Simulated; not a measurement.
The input, for the program:

```yaml
crystal:
  periodic: [false, false, false]
  atoms:
    - {symbol: Si, position_ang: [0.000000, 0.000000, 0.000000]}
    - {symbol: P, position_ang: [0.000000, 0.000000, 2.343000]}
basis:
  gaussian: {orbitals: 6-31G, point_charges: [{charge: 0.50, position_ang: [3.264, 0.438, -0.500]}]}
magnetization: {spin_polarized: true, initial_magnetization: 5}
hamiltonian: {xc: hf}
scf: {lower_state_search: full}
output: {forces: true, orbitals: {seedname: orbitals}}
```

```sh
$ dft run in.yaml --threads 1 --pin off --events-out ev --progress --plain --max-ram 2393MiB
```

The program prints:

```
280 factors; integrals over basis functions are off by at most 1.5e-4 eV
mean field evaluation 1: about -17128.8000 eV, gradient 6.1e0 eV
mean field evaluation 2: about -17128.8071 eV, gradient 6.1e0 eV
mean field evaluation 4: about -17129.3431 eV, gradient 8.5e-1 eV
mean field evaluation 8: about -17129.3753 eV, gradient 3.6e-3 eV
mean field evaluation 16: about -17114.2473 eV, gradient 7.7e1 eV
mean field evaluation 32: about -17118.1051 eV, gradient 1.5e1 eV
mean field evaluation 64: about -17127.5697 eV, gradient 1.1e1 eV
mean field -17129.37533444 eV, -629.4929328332 hartree, gradient 3.9e-5 eV, S^2 8.768400; 4 other end points of the search recorded, 0 dependent functions left out
the calculation of the forces begins
reference -17129.37533444 eV, -629.4929328332 hartree; 17, 12 occupied and 9, 14 virtual orbitals, 280 factors
Total energy: -17129.37533444 eV, -629.4929328332 hartree
Atom 0 at     0.000000     0.000000     0.000000 Å, force     0.188412     0.025283    -2.754930 eV/Å
Atom 1 at     0.000000     0.000000     2.343000 Å, force    -0.036484    -0.004896     2.757845 eV/Å
Dipole moment:    -0.152590    -0.020476     0.300465 e Å
```

Forces (eV/Å):
```
Si   0.188  0.025 -2.755
P   -0.036 -0.005  2.758
```

Ran on 1 thread of Intel Xeon Platinum 8259CL, shared host: 0.51 s wall, 0.08 GiB peak host memory.
